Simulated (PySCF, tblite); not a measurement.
# B₂AsH₅: metal-cation adducts, NMR shifts

Wanted: metal-cation adducts, NMR shifts for B₂AsH₅ (`BB[AsH2]`).

Programs: tblite 0.8.0 and PySCF 2.14.0, with routines of our own; each step states its level. All values are computed. Atoms count from 0.

## 1. The system as given

8 atoms, charge 0, multiplicity 1; geometry from: start built from the parent or by distance geometry.

## 2. Relaxing the molecule with GFN2-xTB

What the job is given:

```
{"job": {"kind": "relax", "xc": "GFN2-xTB", "basis": "xTB"}, "charge": 0, "multiplicity": 1}
B     -1.362800     0.372200    -0.027400
B     -0.226300    -0.801800    -0.190700
As     1.731500    -0.159400     0.088600
H     -2.419600     0.227600    -0.562500
H     -1.364200     0.939800     1.038500
H     -0.449100    -1.814300     0.430800
H      2.406200     0.182800    -1.268100
H      1.702400     1.071900     1.072500
```

The run is started by

```
$ OMP_NUM_THREADS=1 python redox_run.py task.json out
```

This one command runs all jobs of the session in turn.

The program printed:

```text
step      E/eV     max force
  0    -197.93013    2.453
  1    -198.16243    2.054
  2    -198.73380    1.977
  3    -198.82185    1.080
  4    -198.95327    0.694
  5    -198.99305    0.604
  6    -199.01523    0.533
  7    -199.03765    0.447
  8    -199.05423    0.350
  9    -199.06647    0.447
 10    -199.07872    0.360
 11    -199.08991    0.353
 12    -199.10519    0.475
 13    -199.12629    0.717
 14    -199.15550    0.887
 15    -199.19345    0.784
 16    -199.23277    0.655
 17    -199.25366    0.364
 18    -199.26788    0.362
 19    -199.27515    0.278
 20    -199.28083    0.275
 21    -199.28757    0.299
 22    -199.29472    0.182
 23    -199.29668    0.137
 24    -199.29807    0.089
 25    -199.29882    0.097
 26    -199.30034    0.110
 27    -199.30205    0.113
 28    -199.30412    0.151
 29    -199.30636    0.200
 30    -199.30964    0.251
 31    -199.31457    0.279
 32    -199.32125    0.259
 33    -199.32806    0.212
 34    -199.33300    0.174
 35    -199.33577    0.154
 36    -199.33879    0.192
 37    -199.34370    0.240
 38    -199.35280    0.390
 39    -199.36393    0.539
 40    -199.37491    0.435
 41    -199.38296    0.392
 42    -199.38871    0.157
 43    -199.39036    0.094
 44    -199.39130    0.075
 45    -199.39184    0.084
 46    -199.39262    0.095
 47    -199.39379    0.089
 48    -199.39454    0.075
 49    -199.39523    0.070
 50    -199.39594    0.070
 51    -199.39660    0.055
 52    -199.39703    0.057
 53    -199.39735    0.058
 54    -199.39776    0.054
 55    -199.39842    0.059
 56    -199.39935    0.057
 57    -199.40029    0.064
 58    -199.40089    0.077
 59    -199.40132    0.076
 60    -199.40187    0.067
 61    -199.40254    0.061
 62    -199.40327    0.065
 63    -199.40385    0.061
 64    -199.40419    0.044
 65    -199.40435    0.040
 66    -199.40448    0.034
 67    -199.40469    0.049
 68    -199.40504    0.068
 69    -199.40572    0.086
 70    -199.40668    0.100
 71    -199.40757    0.072
 72    -199.40800    0.064
 73    -199.40825    0.061
 74    -199.40857    0.054
 75    -199.40903    0.070
 76    -199.40943    0.051
 77    -199.40973    0.046
 78    -199.40986    0.016
 79    -199.40989    0.011
 80    -199.40990    0.005
```

The steps of the relaxation: (not every step is listed)

```
step  energy from step 0 (eV)  largest force (eV/Å)
   0                   0.0000                2.4528
   1                  -0.2323                2.0539
   2                  -0.8037                1.9767
   3                  -0.8917                1.0802
   4                  -1.0231                0.6937
   5                  -1.0629                0.6040
   6                  -1.0851                0.5332
   7                  -1.1075                0.4473
   8                  -1.1241                0.3502
  14                  -1.2254                0.8874
  20                  -1.3507                0.2746
  26                  -1.3702                0.1100
  32                  -1.3911                0.2588
  38                  -1.4227                0.3904
  44                  -1.4612                0.0755
  50                  -1.4658                0.0702
  56                  -1.4692                0.0569
  62                  -1.4731                0.0648
  68                  -1.4749                0.0680
  74                  -1.4784                0.0540
  75                  -1.4789                0.0695
  76                  -1.4793                0.0512
  77                  -1.4796                0.0459
  78                  -1.4797                0.0163
  79                  -1.4798                0.0114
  80                  -1.4798                0.0054
```

Close pairs (by a distance rule), those that changed most:

```
  bond  before (Å)  after (Å)  change (Å)
As2–H7       1.576      1.508      -0.069
 B0–B1       1.642      1.592      -0.051
B1–As2       2.079      2.029      -0.050
As2–H6       1.553      1.507      -0.046
 B1–H5       1.209      1.174      -0.035
 B0–H4       1.208      1.177      -0.030
 B0–H3       1.193      1.177      -0.016
```

The next job starts from the end point, and lists it.

## 3. Harmonic vibrations with GFN2-xTB

What the job is given:

```
{"job": {"kind": "ir", "xc": "GFN2-xTB", "basis": "xTB"}, "charge": 0, "multiplicity": 1}
B     -1.312642     0.288685     0.284236
B     -0.179131    -0.821726     0.160836
As     1.684332    -0.066757     0.432944
H     -1.697637     0.897405    -0.646888
H     -1.717248     0.682243     1.317422
H     -0.197342    -1.977942    -0.042587
H      2.068753    -0.346204    -0.997301
H      1.369031     1.363120     0.072987
```

The program printed:

```text
mode    cm-1     km/mol
  1      80.8      1.15
  2     159.4      0.40
  3     340.0      2.84
  4     390.1      0.19
  5     476.9      2.83
  6     583.4     38.03
  7     641.5     15.35
  8     734.6     53.39
  9     768.8     86.97
 10     874.9     24.97
 11     986.0     37.74
 12    1010.3    169.25
 13    1169.5      9.41
 14    1873.2    564.66
 15    1875.5    853.10
 16    2571.2    118.85
 17    2578.8    127.06
 18    2598.7    111.99
ZPE 117.913  H(298)-E 135.660  G(298)-E 42.537 kJ/mol  S 312.34 J/(mol K)
```

The strongest bands and the atoms that carry them (share of the mass-weighted mode):

```
cm⁻¹  km/mol                               atoms
 735    53.4  H5 31 %, B1 30 %, B0 10 %, H3 10 %
 769    87.0  H3 26 %, H4 23 %, B0 22 %, H7 14 %
1010   169.2           H7 39 %, H6 36 %, B1 13 %
1873   564.7                    H7 71 %, H6 27 %
1876   853.1                    H6 71 %, H7 27 %
2571   118.8                    H4 51 %, H3 42 %
2579   127.1           H3 49 %, H4 40 %, B0 11 %
2599   112.0                             H5 89 %
```

## 4. Relaxing the molecule at PBE0-D3(BJ)/def2-SVP

Settings changed since step 3:

```diff
@@ -1,2 +1,2 @@
-{"job": {"kind": "ir", "xc": "GFN2-xTB", "basis": "xTB"}, "charge": 0, "multiplicity": 1}
+{"job": {"xc": "PBE0", "basis": "def2-SVP", "d3": "d3bj", "grid": 1, "kind": "geom"}, "charge": 0, "multiplicity": 1}
 B     -1.312642     0.288685     0.284236
```

The program printed:

```text
step   0  E = -2287.85364287  max force = 0.016360
step   1  E = -2287.85694176  max force = 0.004813
step   2  E = -2287.85713058  max force = 0.001152
step   3  E = -2287.85727356  max force = 0.001156
step   4  E = -2287.85735383  max force = 0.001133
step   5  E = -2287.85739146  max force = 0.000381
step   6  E = -2287.85740932  max force = 0.000194
step   7  E = -2287.85741095  max force = 0.000093
optimisation converged
```

Wall time 32 s (1 thread of AMD EPYC, shared host).

Relaxation path:

```
step  energy from step 0 (eV)  largest force component (eV/Å)
   0                   0.0000                          0.8413
   1                  -0.0898                          0.2475
   2                  -0.0949                          0.0592
   3                  -0.0988                          0.0594
   4                  -0.1010                          0.0583
   5                  -0.1020                          0.0196
   6                  -0.1025                          0.0100
   7                  -0.1025                          0.0048
```

Distances of close pairs at the start and the end, largest changes first:

```
  bond  before (Å)  after (Å)  change (Å)
 B0–B1       1.592      1.640      +0.048
 B1–H5       1.174      1.210      +0.036
 B0–H3       1.177      1.213      +0.036
 B0–H4       1.177      1.212      +0.035
B1–As2       2.029      2.011      -0.017
As2–H7       1.508      1.520      +0.012
As2–H6       1.507      1.519      +0.012
```

The final coordinates are the input of the step that follows.

```
                         at the end point                 value
  point group (found at 0.08 Å tolerance)                    C1
rotational constants (GHz, main isotopes)  28.525, 3.540, 3.314
                        dipole moment (D)                  0.51
```

## 5. Single point (B₂AsH₅): B3LYP-D3(BJ)/def2-TZVP

Geometry: PBE0-D3(BJ)/def2-SVP.

What the job is given:

```
{"job": {"kind": "sp", "xc": "B3LYP", "basis": "def2-TZVP", "d3": "d3bj", "grid": 2}, "charge": 0, "multiplicity": 1}
B     -1.420255     0.395600     0.256408
B     -0.193133    -0.680041     0.092895
As     1.696869    -0.129477     0.506073
H     -1.865748     0.972597    -0.713133
H     -1.897313     0.697273     1.329251
H     -0.316198    -1.853391    -0.176464
H      2.343295    -0.699248    -0.744449
H      1.672260     1.313970     0.031306
```

The program printed:

```text
coarse grid: 30056 points
cycle   1  E = -2288.5829415284  dE = -8.059e-01  |g| = 4.417e-01  |ddm| = 2.189e+00
cycle   2  E = -2288.5831536960  dE = -2.122e-04  |g| = 4.243e-01  |ddm| = 5.126e-01
cycle   3  E = -2288.6042371627  dE = -2.108e-02  |g| = 5.552e-02  |ddm| = 2.784e-01
cycle   4  E = -2288.6051900892  dE = -9.529e-04  |g| = 1.550e-02  |ddm| = 7.345e-02
cycle   5  E = -2288.6052826119  dE = -9.252e-05  |g| = 2.880e-03  |ddm| = 1.934e-02
cycle   6  E = -2288.6052850927  dE = -2.481e-06  |g| = 5.657e-04  |ddm| = 3.843e-03
final grid: 62352 points
cycle   7  E = -2288.6052808199  dE = -1.653e-08  |g| = 6.332e-04  |ddm| = 2.060e-03
cycle   8  E = -2288.6052807796  dE =  4.025e-08  |g| = 7.700e-04  |ddm| = 1.394e-03
cycle   9  E = -2288.6052809399  dE = -1.602e-07  |g| = 4.105e-05  |ddm| = 7.256e-04
cycle  10  E = -2288.6052809405  dE = -6.421e-10  |g| = 1.395e-05  |ddm| = 5.984e-05
converged SCF energy = -2288.6052809405
```

Run time: 11 s. Hardware: 1 thread of AMD EPYC, shared host.

The fields below are evaluated on a grid from the run's orbitals.

Frontier orbitals at B3LYP/def2-TZVP, with the share of their density that lies nearest to each atom:

```
orbital  energy (eV)                                   lies on
   HOMO        -7.19  As2 53 %; B1 19 %; H6, H7 about 8 % each
   LUMO        -2.08  B0 32 %; B1 24 %; H3, H4 about 10 % each
```

ELF in a plane through or near 4 of the atoms.

Ten even steps from ' ' (0.00) to '@' (1.00):
```
                                                        
                                                        
                                                        
                ::==**==..                              
              --%%@@@@@@%%..                            
            ..++@@@@@@@@@@--                            
            ..==@@@@@@@@@@::          ..                
            ..--##@@@@@@**..      ..::----::            
        ..--++==::..::====----==::  ==**++==..          
      ..==%%@@%%--....++##**##@@++**::==**==..          
      ::**@@@@@@##----%%@@----@@@@::  ..--::..          
      ..**@@@@@@%%++==%%**==##**@@##..                  
        ..**##**::....++%%%%********::                  
            ..      ..%%@@@@@@@@**--..                  
                    --@@@@@@@@@@%%::                    
                    --@@@@@@@@@@%%..                    
                      **@@@@@@##==                      
                                                        
                                                        
                                                        
```
The map spans 10.2 Å across and 9.0 Å up, centred on the molecule. Atoms in the plane (x, y in Å): B0 (1.5, 0.1), B1 (0.1, -0.7), H5 (-0.1, -1.9), H7 (-1.4, 1.6).

log10 of the density (e/Å³) in the same plane.

Ten even steps from ' ' (-4.0) to '@' (1.5):
```
                                                        
                                                        
                ..........                              
          ....::--------::::..                          
        ....::--==========--::..............            
      ....::--==++****++++==--::::::::::::::....        
      ..::--==++****##**++==--------====----::....      
    ..::--====++**####**++========++++++====--::..      
  ....----==++****####****++++++**********++==--::..    
  ..::--==++****######**********##@@%%##**++==--::..    
  ..::--==++**######****##############**++++==::::      
  ..::--==++**************@@@@####****++====--::..      
    ..::--====++++++++****####****++====--::::..        
      ..::--------====****####**++====--::::..          
        ....::::::--==++**####++++==--::....            
            ......::--==++++++++==--::..                
                ....::--======----::....                
                    ....::::::::....                    
                        ......                          
                                                        
```
The map spans 10.2 Å across and 9.0 Å up, centred on the molecule. Atoms in the plane (x, y in Å): B0 (1.5, 0.1), B1 (0.1, -0.7), H5 (-0.1, -1.9), H7 (-1.4, 1.6).

On the surface of density 0.002 e/bohr³ the electrostatic potential runs from -0.37 V near As2 to 1.42 V near B0.

## 6. Relaxing the molecule with GFN2-xTB

This step treats AsB2CuH5+, `BB[AsH2].[Cu+]`.

What the job is given:

```
{"job": {"kind": "relax", "xc": "GFN2-xTB", "basis": "xTB"}, "charge": 1, "multiplicity": 1}
B     -1.404000     0.389500     0.251100
B     -0.203900    -0.671400     0.069900
As     1.714300    -0.137100     0.509300
H     -1.868200     0.987200    -0.733700
H     -1.900500     0.693400     1.340600
H     -0.327200    -1.855100    -0.185200
H      2.343700    -0.693400    -0.755500
H      1.683700     1.323000     0.036300
Cu     3.247000    -0.819000     2.530900
```

The program printed:

```text
step      E/eV     max force
  0    -293.66779    1.342
  1    -293.75741    0.928
  2    -293.84725    1.063
  3    -293.87848    0.812
  4    -293.95475    0.998
  5    -293.97792    0.746
  6    -294.02047    0.404
  7    -294.02727    0.295
  8    -294.03692    0.241
  9    -294.04297    0.209
 10    -294.04646    0.252
 11    -294.05048    0.204
 12    -294.05305    0.132
 13    -294.05419    0.087
 14    -294.05482    0.102
 15    -294.05554    0.116
 16    -294.05625    0.106
 17    -294.05685    0.078
 18    -294.05730    0.068
 19    -294.05767    0.067
 20    -294.05804    0.064
 21    -294.05844    0.075
 22    -294.05883    0.065
 23    -294.05910    0.042
 24    -294.05925    0.030
 25    -294.05935    0.028
 26    -294.05947    0.035
 27    -294.05965    0.042
 28    -294.05983    0.039
 29    -294.05994    0.028
 30    -294.05999    0.019
 31    -294.06003    0.021
 32    -294.06011    0.028
 33    -294.06021    0.029
 34    -294.06030    0.026
 35    -294.06036    0.023
 36    -294.06041    0.023
 37    -294.06048    0.032
 38    -294.06058    0.031
 39    -294.06066    0.021
 40    -294.06069    0.013
 41    -294.06071    0.014
 42    -294.06073    0.016
 43    -294.06077    0.016
 44    -294.06080    0.014
 45    -294.06083    0.015
 46    -294.06085    0.018
 47    -294.06089    0.021
 48    -294.06097    0.025
 49    -294.06106    0.023
 50    -294.06113    0.015
 51    -294.06115    0.011
 52    -294.06116    0.010
 53    -294.06118    0.010
 54    -294.06121    0.012
 55    -294.06123    0.010
```

The steps of the relaxation: (not every step is listed)

```
step  energy from step 0 (eV)  largest force (eV/Å)
   0                   0.0000                1.3419
   1                  -0.0896                0.9277
   2                  -0.1795                1.0629
   3                  -0.2107                0.8123
   4                  -0.2870                0.9984
   5                  -0.3101                0.7463
   6                  -0.3527                0.4041
   7                  -0.3595                0.2953
   8                  -0.3691                0.2413
  12                  -0.3853                0.1324
  16                  -0.3885                0.1061
  20                  -0.3902                0.0638
  24                  -0.3915                0.0303
  28                  -0.3920                0.0391
  32                  -0.3923                0.0276
  36                  -0.3926                0.0235
  40                  -0.3929                0.0133
  44                  -0.3930                0.0144
  48                  -0.3932                0.0248
  50                  -0.3933                0.0151
  51                  -0.3934                0.0110
  52                  -0.3934                0.0103
  53                  -0.3934                0.0105
  54                  -0.3934                0.0121
  55                  -0.3934                0.0099
```

Distances of close pairs at the start and the end, largest changes first:

```
   bond  before (Å)  after (Å)  change (Å)
As2–Cu8       2.627      2.302      -0.325
  B0–H3       1.242      1.171      -0.071
  B0–H4       1.235      1.171      -0.065
 As2–H7       1.535      1.484      -0.051
  B1–H5       1.217      1.177      -0.041
 As2–H6       1.518      1.484      -0.034
 B1–As2       2.039      2.008      -0.031
  B0–B1       1.612      1.602      -0.010
```

The final coordinates are the input of the step that follows.

## 7. Vibrational analysis with GFN2-xTB

What the job is given:

```
{"job": {"kind": "ir", "xc": "GFN2-xTB", "basis": "xTB"}, "charge": 1, "multiplicity": 1}
B     -1.421211     0.378980     0.249497
B     -0.189605    -0.642779     0.181930
As     1.739851    -0.176360     0.482444
H     -1.814208     0.952339    -0.693328
H     -2.017586     0.622536     1.227013
H     -0.335706    -1.787492    -0.047727
H      2.370772    -0.638585    -0.778594
H      1.889183     1.266070     0.168772
Cu     3.063361    -0.757623     2.273636
```

The program printed:

```text
mode    cm-1     km/mol
  1      42.5      0.88
  2      86.1      0.41
  3     135.0      0.24
  4     201.9      2.45
  5     254.2      1.51
  6     299.1      0.84
  7     419.7      9.52
  8     469.9      0.05
  9     613.9     50.22
 10     634.2     56.22
 11     720.5     26.67
 12     743.8     48.07
 13     859.7     31.50
 14     976.7    117.95
 15     998.1     35.21
 16    1106.1     25.61
 17    2034.1    326.68
 18    2040.8    259.03
 19    2572.1     24.06
 20    2620.9      5.53
 21    2640.3     13.87
ZPE 122.434  H(298)-E 145.323  G(298)-E 36.283 kJ/mol  S 365.72 J/(mol K)
```

The strongest bands and the atoms that carry them (share of the mass-weighted mode):

```
cm⁻¹  km/mol                               atoms
 614    50.2                    H6 77 %, H5 14 %
 634    56.2                    H7 61 %, H5 17 %
 744    48.1  H7 25 %, B0 18 %, H3 18 %, H4 18 %
 860    31.5                    H5 59 %, B0 18 %
 977   118.0           H6 39 %, H7 38 %, B1 13 %
 998    35.2  B1 43 %, B0 14 %, H7 14 %, H5 11 %
2034   326.7                    H6 87 %, H7 12 %
2041   259.0                    H7 87 %, H6 12 %
```

## 8. Optimising the geometry at PBE0-D3(BJ)/def2-SVP

This step treats AsB₂CuH₅+, `BB[AsH2].[Cu+]`.

Settings changed since step 7:

```diff
@@ -1,2 +1,2 @@
-{"job": {"kind": "ir", "xc": "GFN2-xTB", "basis": "xTB"}, "charge": 1, "multiplicity": 1}
+{"job": {"xc": "PBE0", "basis": "def2-SVP", "d3": "d3bj", "grid": 1, "kind": "geom"}, "charge": 1, "multiplicity": 1}
 B     -1.421211     0.378980     0.249497
```

The program printed:

```text
step   0  E = -3927.66253273  max force = 0.018175
step   1  E = -3927.66761161  max force = 0.005330
step   2  E = -3927.66804215  max force = 0.001080
step   3  E = -3927.66812656  max force = 0.000679
step   4  E = -3927.66814215  max force = 0.000631
step   5  E = -3927.66811165  max force = 0.000505
step   6  E = -3927.66813333  max force = 0.000586
step   7  E = -3927.66815543  max force = 0.000500
step   8  E = -3927.66815756  max force = 0.000709
step   9  E = -3927.66817698  max force = 0.000312
step  10  E = -3927.66818569  max force = 0.000324
optimisation converged
```

Wall time 2 min (1 thread of AMD EPYC, shared host).

The steps of the relaxation:

```
step  energy from step 0 (eV)  largest force component (eV/Å)
   0                   0.0000                          0.9346
   1                  -0.1382                          0.2741
   2                  -0.1499                          0.0555
   3                  -0.1522                          0.0349
   4                  -0.1526                          0.0324
   5                  -0.1518                          0.0260
   6                  -0.1524                          0.0301
   7                  -0.1530                          0.0257
   8                  -0.1531                          0.0365
   9                  -0.1536                          0.0160
  10                  -0.1538                          0.0167
```

Close pairs (by a distance rule), those that changed most:

```
   bond  before (Å)  after (Å)  change (Å)
  B0–B1       1.602      1.644      +0.043
  B0–H4       1.171      1.209      +0.038
  B0–H3       1.171      1.209      +0.037
  B1–H5       1.177      1.205      +0.029
 As2–H6       1.484      1.503      +0.020
 As2–H7       1.484      1.503      +0.019
 B1–As2       2.008      2.023      +0.015
As2–Cu8       2.302      2.302      +0.001
```

The end geometry stands in the next job.

```
                         at the end point                value
  point group (found at 0.08 Å tolerance)                   C1
rotational constants (GHz, main isotopes)  5.541, 1.435, 1.214
```

[end of part 1 of 4]
